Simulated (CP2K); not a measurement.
**Cl2 (SMILES ClCl) at PBE/DZVP-MOLOPT-SR-GTH (core potential)**

What is the energy change on altering one bond length of Cl2 at PBE/DZVP-MOLOPT-SR-GTH (core potential)? 

Program for the calculation: CP2K 2026.2.

### Step 1. Starting point

The species is Cl2 (2 atoms), meant as a singlet with charge 0. SMILES: `ClCl`. Geometry: relaxed at PBE0-D4/def2-TZVP.

Bond lengths: Cl1–Cl2 1.982 Å.

### Step 2. A single-point energy at PBE/DZVP-MOLOPT-SR-GTH (core potential)

File gas.inp:

```
&GLOBAL
  PROJECT gas
  RUN_TYPE ENERGY
  PRINT_LEVEL MEDIUM
&END

&FORCE_EVAL
  METHOD Quickstep
  &DFT
    BASIS_SET_FILE_NAME BASIS_MOLOPT
    POTENTIAL_FILE_NAME GTH_POTENTIALS
    &QS
      METHOD GPW
      EPS_DEFAULT 1.0E-10
    &END
    &MGRID
      CUTOFF 400
      REL_CUTOFF 50
      NGRIDS 4
    &END
    &POISSON
      PERIODIC NONE
      POISSON_SOLVER WAVELET
    &END
    &SCF
      SCF_GUESS ATOMIC
      EPS_SCF 1.0E-06
      MAX_SCF 150
      ADDED_MOS 10
      &DIAGONALIZATION
        ALGORITHM STANDARD
      &END
      &MIXING
        METHOD PULAY_MIXING
        ALPHA 0.2
        NBUFFER 4
      &END
    &END
    &XC
      &XC_FUNCTIONAL PBE
      &END
    &END
    &PRINT
      &MOMENTS
        PERIODIC F
        REFERENCE COM
        MAX_MOMENT 1
      &END
      &MO ON
        ENERGIES T
        OCCUPATION_NUMBERS T
        NDIGITS 6
        &EACH
          QS_SCF 0
        &END
        ADD_LAST NUMERIC
      &END
      &HIRSHFELD OFF
      &END
    &END
  &END
  &SUBSYS
    &CELL
      ABC 11.7 11.7 11.7
      PERIODIC NONE
    &END
    &COORD
      SCALED T
      Cl   0.57228120   0.47593162   0.53705983
      Cl   0.42771880   0.52406838   0.46294017
    &END
    &KIND Cl
      BASIS_SET DZVP-MOLOPT-SR-GTH-q7
      POTENTIAL GTH-PBE-q7
    &END
  &END
&END
```

On the command line:

```bash
OMP_NUM_THREADS=1 cp2k.psmp -i gas.inp > gas.out 2>&1
```

Output:

```text
CP2K| version string:                                       CP2K version 2026.2
[...]
 GLOBAL| Method name                                                        CP2K
[...]
 GLOBAL| Run type                                                         ENERGY
[...]
 DFT| Spin restricted Kohn-Sham (RKS) calculation                            RKS
 DFT| Multiplicity                                                             1
[...]
 DFT| Charge                                                                   0
[...]
 FUNCTIONAL| PBE:
 QS| Method:                                                                 GPW
[...]
 QS| Density cutoff [a.u.]:                                                200.0
[...]
 QS| Relative density cutoff [a.u.]:                                        25.0
[...]
                             - Atoms:                                          2
[...]
                             - Spherical basis functions:                     26
[...]
 Number of electrons:                                                         14
[...]
     1 NoMix/Diag. 0.20E+00    3.2     0.66955650       -30.0154987650 -3.00E+01
[...]
    15 Pulay/Diag. 0.20E+00    3.0     0.00000095       -29.9276785068 -1.25E-06
  *** SCF run converged in    15 steps ***
[...]
  Overlap energy of the core charge distribution:               0.00000000136096
  Self energy of the core charge distribution:                -67.42753559473186
  Core Hamiltonian energy:                                     15.48643272973845
  Hartree energy:                                              27.80433558495855
  Exchange-correlation energy:                                 -5.79091122811763
  Total energy:                                               -29.92767850679153
[...]
                     Mulliken Population Analysis
 #  Atom  Element  Kind  Atomic population                           Net charge
       1     Cl       1          7.000000                             -0.000000
       2     Cl       1          7.000000                              0.000000
 # Total charge                             14.000000                  0.000000
[...]
  Dipole moment [Debye]
    X= -0.1890282E-05 Y=  0.6401840E-06 Z= -0.1038507E-05  Total=      0.0000022
 ENERGY| Total FORCE_EVAL ( QS ) energy [hartree]            -29.927678506791526
[...]
```

Wall time 48 s (1 thread of Arm Neoverse V1, shared host); peak memory 1.5 GiB.

### Step 3. The distorted shape, same level

File run.inp:

```
&GLOBAL
  PROJECT run
  RUN_TYPE ENERGY
  PRINT_LEVEL MEDIUM
&END GLOBAL

&FORCE_EVAL
  METHOD QS
  &DFT
    BASIS_SET_FILE_NAME BASIS_MOLOPT
    POTENTIAL_FILE_NAME GTH_POTENTIALS
    &QS
      METHOD GPW
      EPS_DEFAULT 1.0E-10
    &END QS
    &MGRID
      CUTOFF 400
      REL_CUTOFF 50
      NGRIDS 4
    &END MGRID
    &POISSON
      PERIODIC NONE
      POISSON_SOLVER WAVELET
    &END POISSON
    &SCF
      SCF_GUESS ATOMIC
      EPS_SCF 1.0E-06
      MAX_SCF 150
      ADDED_MOS 3
      &DIAGONALIZATION
        ALGORITHM STANDARD
      &END DIAGONALIZATION
      &MIXING
        METHOD DIRECT_P_MIXING
        ALPHA 0.4
      &END MIXING
    &END SCF
    &XC
      &XC_FUNCTIONAL PBE
      &END XC_FUNCTIONAL
    &END XC
    &PRINT
      &MOMENTS
        PERIODIC F
        REFERENCE COM
        MAX_MOMENT 1
      &END MOMENTS
      &MO ON
        ENERGIES T
        OCCUPATION_NUMBERS T
        NDIGITS 6
        &EACH
          QS_SCF 0
        &END EACH
        ADD_LAST NUMERIC
      &END MO
      &HIRSHFELD OFF
      &END HIRSHFELD
    &END PRINT
  &END DFT
  &SUBSYS
    &CELL
      ABC 11.9 11.9 11.9
      PERIODIC NONE
    &END CELL
    &COORD
      Cl     1.099410    -0.366084     0.563687
      Cl    -0.845690     0.281600    -0.433600
    &END COORD
    &TOPOLOGY
      &CENTER_COORDINATES
      &END CENTER_COORDINATES
    &END TOPOLOGY
    &KIND Cl
      BASIS_SET DZVP-MOLOPT-SR-GTH-q7
      POTENTIAL GTH-PBE-q7
    &END KIND
  &END SUBSYS
&END FORCE_EVAL
```

On the command line:

```bash
OMP_NUM_THREADS=1 cp2k.psmp run.inp > run.out
```

Output:

```text
CP2K| version string:                                       CP2K version 2026.2
[...]
 GLOBAL| Method name                                                        CP2K
[...]
 GLOBAL| Run type                                                         ENERGY
[...]
 DFT| Spin restricted Kohn-Sham (RKS) calculation                            RKS
 DFT| Multiplicity                                                             1
[...]
 DFT| Charge                                                                   0
[...]
 FUNCTIONAL| PBE:
 QS| Method:                                                                 GPW
[...]
 QS| Density cutoff [a.u.]:                                                200.0
[...]
 QS| Relative density cutoff [a.u.]:                                        25.0
[...]
                             - Atoms:                                          2
[...]
                             - Spherical basis functions:                     26
[...]
 Number of electrons:                                                         14
[...]
     1 P_Mix/Diag. 0.40E+00    3.3     0.64985957       -29.9069341085 -2.99E+01
[...]
    11 DIIS/Diag.  0.87E-07    2.6     0.00000005       -29.9109909387 -6.95E-12
  *** SCF run converged in    11 steps ***
[...]
  Overlap energy of the core charge distribution:               0.00000000000123
  Self energy of the core charge distribution:                -67.42753559473186
  Core Hamiltonian energy:                                     15.25656274497783
  Hartree energy:                                              27.97069236494289
  Exchange-correlation energy:                                 -5.71071045387444
  Total energy:                                               -29.91099093868435
[...]
                     Mulliken Population Analysis
 #  Atom  Element  Kind  Atomic population                           Net charge
       1     Cl       1          7.000000                             -0.000000
       2     Cl       1          7.000000                              0.000000
 # Total charge                             14.000000                  0.000000
[...]
  Dipole moment [Debye]
    X= -0.6384730E-10 Y=  0.2342407E-10 Z= -0.3524898E-10  Total=      0.0000000
 ENERGY| Total FORCE_EVAL ( QS ) energy [hartree]            -29.910990938684350
[...]
```

Wall time 32 s (1 thread of Arm Neoverse V1, shared host); peak memory 1.1 GiB.

### Step 4. Results

At PBE/DZVP-MOLOPT-SR-GTH (core potential):

| quantity | value |
| --- | --- |
| first shape: total energy | -29.92768 Eh |
| first shape: dipole moment | 0.00 D |
| first shape: HOMO energy | -7.10 eV |
| first shape: LUMO energy | -4.11 eV |
| first shape: HOMO–LUMO gap | 2.99 eV |
| distorted shape: total energy | -29.91099 Eh |
| distorted shape: dipole moment | 0.00 D |
| distorted shape: HOMO energy | -7.64 eV |
| distorted shape: LUMO energy | -6.15 eV |
| distorted shape: HOMO–LUMO gap | 1.49 eV |
| energy change with the Cl1–Cl2 bond stretched from 1.982 to 2.280 Å | 0.454 eV |

**Reading.** With the Cl1–Cl2 bond stretched from 1.982 to 2.280 Å the energy rises by 0.45 eV (43.8 kJ/mol). The first shape isn't relaxed at this level, so the change isn't measured from a minimum.
